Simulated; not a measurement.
in.yaml

```yaml
crystal:
  periodic: [false, false, false]
  atoms:
    - {symbol: N, position_ang: [0.000000, 0.000000, 1.389482]}
    - {symbol: C, position_ang: [0.000000, 0.000000, 1.339482]}
basis:
  gaussian: {orbitals: "6-31++G**"}
total_charge: 1
magnetization: {spin_polarized: false, initial_magnetization: 2}
correlation: {active_space: {ras: {orbitals: [5, 2, 31], electrons: 12, max_holes: 2, max_particles: 2}, fixed_orbitals: true}}
```

```sh
$ dft run in.yaml --threads 1 --pin off --events-out ev --progress --plain --max-ram 2393MiB
```

One thing in this input was set wrong on purpose, beside settings that are merely unusual. What is the gravest fault, and what does the program do?

Atoms on top of each other. How the run ends: converged.
```
341 factors; integrals over basis functions are off by at most 1.0e-5 eV
mean field evaluation 1: about 6862.4163 eV, gradient 9.1e1 eV
mean field evaluation 2: about 6862.3721 eV, gradient 9.1e1 eV
mean field evaluation 4: about 6856.6040 eV, gradient 1.1e0 eV
mean field evaluation 8: about 6856.6024 eV, gradient 9.0e-7 eV
mean field evaluation 16: about 6856.7305 eV, gradient 6.0e0 eV
mean field evaluation 32: about 6857.5286 eV, gradient 3.6e-4 eV
a density is far from that of the atoms, so the factors are made again for it
392 factors; integrals over basis functions are off by at most 2.1e-6 eV
mean field evaluation 64: about 6856.6834 eV, gradient 2.3e0 eV
mean field 6856.60217045 eV, 251.9754821923 hartree, gradient 2.7e-6 eV, S^2 2.000000; 8 other end points of the search recorded, 0 dependent functions left out
reference 6856.60217045 eV, 251.9754821923 hartree; 7, 5 occupied and 31, 33 virtual orbitals, 392 factors
state 6854.59844142 eV, 251.9018465084 hartree
Total energy: 6854.59844142 eV, 251.9018465084 hartree
```

Time and hardware: the calculation behind this (2 atoms in its input) needed 2.5 s of wall time on one thread of AMD EPYC 7B13. The host was shared, so the time is rough. The program was a development build.
